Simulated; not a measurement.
Input file for the program: R-CCSD(T)/aug-cc-pVDZ on C4H6 (SMILES C=CC=C) with ghost functions, monomers drawn apart or pushed together.

Input:
```yaml
crystal:
  periodic: [false, false, false]
  atoms:
    - {symbol: C, position_ang: [1.07381960, 1.76813061, 3.85664774]}
    - {symbol: C, position_ang: [0.16435449, 1.05859108, 4.52698931]}
    - {symbol: C, position_ang: [0.29312858, -0.35514550, 4.82979448]}
    - {symbol: C, position_ang: [-0.62015703, -1.06546462, 5.49355187]}
    - {symbol: H, position_ang: [1.98776345, 1.31274727, 3.49306244]}
    - {symbol: H, position_ang: [0.93483716, 2.82076363, 3.65090068]}
    - {symbol: H, position_ang: [-0.74182431, 1.54565890, 4.87667567]}
    - {symbol: H, position_ang: [1.19895854, -0.84256461, 4.47992484]}
    - {symbol: H, position_ang: [-0.48384707, -2.11914822, 5.69574429]}
    - {symbol: H, position_ang: [-1.53490396, -0.60985577, 5.85487885]}
basis:
  gaussian:
    orbitals: aug-cc-pVDZ
    ghost_atoms:
      - {symbol: H, position_ang: [-0.39781017, -0.77197386, -0.13853253]}
      - {symbol: H, position_ang: [-0.31462272, -0.32971041, 0.45481437]}
magnetization: {spin_polarized: false}
correlation: {method: ccsd_t, electrons: outside_noble_gas}
scf: {lower_state_search: off}
```

Program output:

```
WARN dft: RAYON_NUM_THREADS=1 ignored (pool sized by the plan → 1); use --threads N
Functional definition: HF
these checks for a lower state are left out or cut short: stability, starts, cluster_reference, orbital_swaps, neighbouring_geometries, increment
integrals: 0.56 GiB planned
1624 factors; integrals over basis functions are off by at most 9.3e-4 eV
mean field: 0.45 GiB planned
mean field evaluation 1: about -4212.8442 eV, gradient 3.3e1 eV
mean field evaluation 2: about -4212.8444 eV, gradient 3.3e1 eV
mean field evaluation 4: about -4216.1097 eV, gradient 3.4e0 eV
mean field evaluation 8: about -4216.1499 eV, gradient 7.4e-5 eV
mean field -4216.14994842 eV, -154.9406527954 hartree, gradient 2.6e-6 eV, S^2 0.000000; 0 other end points of the search recorded, 0 dependent functions left out
4 core orbitals not correlated
reference -4216.14994842 eV, -154.9406527954 hartree; 11, 11 occupied and 149, 149 virtual orbitals, 1624 factors
second order -15.05596258 eV of doubles, -0.00000000 eV of singles
coupled cluster: 1.60 GiB planned
cycle   1  -15.72024359 eV  change   -6.6e-1 eV  update   8.7e-2
cycle   2  -16.16441169 eV  change   -4.4e-1 eV  update   3.0e-2
cycle   3  -16.25768886 eV  change   -9.3e-2 eV  update   1.4e-2
cycle   4  -16.25897309 eV  change   -1.3e-3 eV  update   4.5e-3
cycle   5  -16.25980384 eV  change   -8.3e-4 eV  update   1.6e-3
cycle   6  -16.25991113 eV  change   -1.1e-4 eV  update   4.6e-4
cycle   7  -16.25983184 eV  change    7.9e-5 eV  update   1.9e-4
cycle   8  -16.25985406 eV  change   -2.2e-5 eV  update   9.1e-5
cycle   9  -16.25983872 eV  change    1.5e-5 eV  update   3.3e-5
cycle  10  -16.25982001 eV  change    1.9e-5 eV  update   1.3e-5
perturbative correction -0.66133563 eV, -0.0243036363 hartree
Total energy: -4233.07110407 eV, -155.5624937958 hartree
Checks for a lower state left out: stability, starts, cluster_reference, orbital_swaps, neighbouring_geometries, increment
```

The run converged.

Cost: about 60 core-seconds (a rough figure).
